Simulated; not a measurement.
`C=C1CC1F` → `CCC#CF`  (isomerisation)

Calculated with an electronic-structure code (gas phase, PBE0-D4/def2-TZVP geometries, no zero-point term in ΔE). CCSD(T)/CBS is the MP2 limit (def2-TZVPP, def2-QZVPP) plus CCSD(T) − MP2 in def2-TZVPP, frozen cores. Functionals use def2-TZVPP. B3LYP here is the variant with VWN-RPA as its local correlation; programs differ in this.

| level | ΔE (kJ/mol) | difference from CCSD(T)/CBS |
| --- | --- | --- |
| LDA (SPW92) | 53.9 | 24.7 |
| B97M-V | 46.6 | 17.4 |
| B3LYP-D4 | 33.4 | 4.2 |
| ωB97X-V | 43.4 | 14.2 |
| PBE-QIDH | 37.3 | 8.1 |
| PBE | 43.9 | 14.7 |
| r2SCANh | 46.1 | 16.9 |
| CAM-B3LYP | 34.6 | 5.4 |
| RPA@PBE/def2-TZVPP | 29.0 | -0.2 |
| HF/def2-QZVPP | 21.3 | -7.9 |
| CCSD(T)/CBS | 29.2 | 0 |

Largest T1 diagnostic among the species: 0.011.

At CCSD(T), def2-SVP lies −4.3 kJ/mol from the extrapolated value and def2-TZVPP −0.8 kJ/mol. Leaving LDA and LC-ωPBE aside and taking each functional with its dispersion term where it has one, the values, not all of them listed here, spread over 20.7 kJ/mol, from B2PLYP to PBE0-D4. LDA lies +10.0 kJ/mol from PBE without D4.

CCSD(T)/CBS has its own doubt, a few kJ/mol and more with outer-core shells, so smaller differences from it don't rank the levels.

Wall-clock times of runs on species here (10 atoms): PBE0-D4/def2-TZVPP single point (2 runs), 3.8 s each; PBE0-D4/def2-TZVP vibrational analysis (2 runs), 3.1 to 4.7 min each. They ran on 2 threads of Arm Neoverse V1 or Intel Xeon Platinum 8259CL. The hosts were shared with other jobs. The program was a development build.
